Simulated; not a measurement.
Input for the program: R-CCSD(T)/aug-cc-pV(D+d)Z on CH3F (SMILES CF). Files ending in .json are basis or fitting sets from the Basis Set Exchange.

Input:
```yaml
crystal:
  periodic: [false, false, false]
  atoms:
    - {symbol: C, position_ang: [-0.48866229, -0.55001754, 3.52718863]}
    - {symbol: F, position_ang: [0.05073676, 0.63016170, 2.99506058]}
    - {symbol: H, position_ang: [0.22773546, -0.95935881, 4.23789758]}
    - {symbol: H, position_ang: [-1.42564738, -0.30089766, 4.02309814]}
    - {symbol: H, position_ang: [-0.66048724, -1.24801322, 2.70866024]}
basis:
  gaussian:
    orbitals: aug-cc-pV_D+d_Z.json
magnetization: {spin_polarized: false}
correlation: {method: ccsd_t, electrons: outside_noble_gas}
scf: {lower_state_search: off}
```

The log:

```
WARN dft: RAYON_NUM_THREADS=2 ignored (pool sized by the plan → 2); use --threads N
Functional definition: HF
these checks for a lower state are left out or cut short: stability, starts, cluster_reference, orbital_swaps, neighbouring_geometries, increment
integrals: 0.05 GiB planned
698 factors; integrals over basis functions are off by at most 6.0e-4 eV
mean field: 0.11 GiB planned
mean field evaluation 1: about -3782.9945 eV, gradient 2.1e1 eV
mean field evaluation 2: about -3782.9948 eV, gradient 2.1e1 eV
mean field evaluation 4: about -3783.9232 eV, gradient 2.4e0 eV
mean field evaluation 8: about -3783.9373 eV, gradient 3.3e-5 eV
mean field -3783.93733505 eV, -139.0571322181 hartree, gradient 1.3e-6 eV, S^2 0.000000; 0 other end points of the search recorded, 0 dependent functions left out
2 core orbitals not correlated
reference -3783.93733505 eV, -139.0571322181 hartree; 7, 7 occupied and 64, 64 virtual orbitals, 698 factors
second order -9.79184000 eV of doubles, -0.00000000 eV of singles
coupled cluster: 0.18 GiB planned
cycle   1  -10.04960095 eV  change   -2.6e-1 eV  update   7.1e-2
cycle   2  -10.28607601 eV  change   -2.4e-1 eV  update   2.0e-2
cycle   3  -10.35035893 eV  change   -6.4e-2 eV  update   9.6e-3
cycle   4  -10.34798619 eV  change    2.4e-3 eV  update   1.6e-3
cycle   5  -10.34748140 eV  change    5.0e-4 eV  update   5.8e-4
cycle   6  -10.34775441 eV  change   -2.7e-4 eV  update   1.6e-4
cycle   7  -10.34775966 eV  change   -5.3e-6 eV  update   4.9e-5
cycle   8  -10.34774147 eV  change    1.8e-5 eV  update   1.6e-5
cycle   9  -10.34774370 eV  change   -2.2e-6 eV  update   5.1e-6
perturbative correction -0.25370664 eV, -0.0093235469 hartree
Total energy: -3794.53878538 eV, -139.4467283320 hartree
Checks for a lower state left out: stability, starts, cluster_reference, orbital_swaps, neighbouring_geometries, increment
```

The calculation finished and met its thresholds.

Cost: around 5 core-seconds (rough).
